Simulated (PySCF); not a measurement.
## The first ionisation energy along the halogens

All values are computed (PySCF 2.14, energy differences of UHF-based or UKS calculations, no spin-orbit coupling). Values in eV. The last column holds reference values (NIST; (s) semi-empirical, (t) theoretical, else measured). Unmarked ones compare directly (S terms, centres of terms, or small fine structure); those marked * lie between the lowest fine-structure levels and include a spin-orbit shift.

| element | configurations | UHF | MP2 (valence) | SCS-MP2 (valence) | CCSD(T) (valence) | PBE | PBE0 | reference |
| --- | --- | --- | --- | --- | --- | --- | --- | --- |
| F (aug-cc-pCVTZ-DK, spin-free X2C) | [He] 2s2 2p5 → [He] 2s2 2p4 | 15.656 | 17.306 | 17.296 | 17.257 | 17.657 | 17.447 | 17.427 |
| Cl (aug-cc-pCVTZ-DK, spin-free X2C) | [Ne] 3s2 3p5 → [Ne] 3s2 3p4 | 11.752 | 12.753 | 12.753 | 12.762 | 12.963 | 12.944 | 12.974 |
| I (aug-cc-pwCVTZ-DK3, spin-free X2C) | [Kr] 4d10 5s2 5p5 → [Kr] 4d10 5s2 5p4 | 9.543 | 10.301 | 10.306 | 10.360 | 10.515 | 10.537 | 10.519 |
| At (aug-cc-pwCVTZ-DK3, spin-free X2C) | [Xe] 4f14 5d10 6s2 6p5 → [Xe] 4f14 5d10 6s2 6p4 | 8.980 | 9.708 | 9.716 | 9.781 | 9.956 | 9.968 | 9.318 * |

Q: Which of these methods has the smallest mean absolute error against the measured values here?

A: PBE0, with 0.023 eV.

| method | elements | mean error (eV) | mean absolute error (eV) | largest error (eV) |
| --- | --- | --- | --- | --- |
| UHF | 3 | -1.323 | 1.323 | -1.771 |
| MP2 (valence) | 3 | -0.187 | 0.187 | -0.220 |
| SCS-MP2 (valence) | 3 | -0.188 | 0.188 | -0.221 |
| CCSD(T) (valence) | 3 | -0.180 | 0.180 | -0.211 |
| PBE | 3 | 0.072 | 0.082 | 0.230 |
| PBE0 | 3 | 0.003 | 0.023 | -0.030 |

For At a determinant mixes LS terms or the coupling is close to jj, so these rows are model values.

Errors include the incompleteness of the basis and the frozen core.

"Valence" correlates the outer s and p shells and, in groups 3 to 12 and the f block, the outer d or f shell, open or full, or the next shell where the ion has no valence electron left; the wider scheme adds the next inner shell.
